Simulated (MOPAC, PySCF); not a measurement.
C₄H₆, SMILES `C1CC1=C`, neutral singlet in the gas phase.

Cartesian coordinates (Å):
```xyz
10

C      1.6275     0.2359     0.3200
C      0.3496     0.0507     0.0687
C     -0.8302    -0.8041     0.1888
C     -0.8866     0.5552    -0.5264
H      2.2087    -0.5036     0.8582
H      2.1407     1.1339    -0.0030
H     -0.8922    -1.6977    -0.4218
H     -1.3193    -0.8871     1.1527
H     -1.4125     1.3637    -0.0314
H     -0.9856     0.5530    -1.6059
```
Charge 0, multiplicity 1.

All levels are single points at this geometry (B3LYP-D3(BJ)/def2-TZVP); Pople sets use spherical d functions. Orbital energies aren't observables, and empty levels follow the basis.

| level | HOMO (eV) | LUMO (eV) | gap (eV) | dipole (D) | vertical IE, Delta-SCF (eV) |
|---|---|---|---|---|---|
| B3LYP-D3(BJ)/def2-TZVP in PySCF | -7.20 | -0.10 | 7.10 | 0.45 | – |
| PBE-D3(BJ)/def2-TZVP in PySCF | -6.29 | -0.87 | 5.42 | 0.46 | – |
| B3LYP/6-311+G** in PySCF | -7.21 | -0.27 | 6.95 | 0.45 | – |
| B3LYP/6-31G* in PySCF | -6.87 | 0.46 | 7.33 | 0.41 | 9.51 |
| BP86/6-31G* in PySCF | -6.03 | -0.46 | 5.57 | 0.43 | – |
| M06-2X/6-31G* in PySCF | -8.42 | 1.55 | 9.96 | 0.38 | – |
| PBE/6-31G* in PySCF | -5.94 | -0.37 | 5.57 | 0.43 | 9.50 |
| HF/3-21G in PySCF | -9.87 | 4.73 | 14.60 | 0.31 | – |
| HF/STO-3G in PySCF | -8.52 | 8.37 | 16.89 | 0.20 | – |
| AM1 in MOPAC | -10.16 | 1.22 | 11.38 | 0.11 | – |
| PM3 in MOPAC | -10.20 | 1.08 | 11.28 | 0.14 | – |
| PM6 in MOPAC | -10.28 | 1.15 | 11.42 | 0.31 | – |
| PM7 in MOPAC | -10.39 | 0.95 | 11.35 | 0.22 | – |
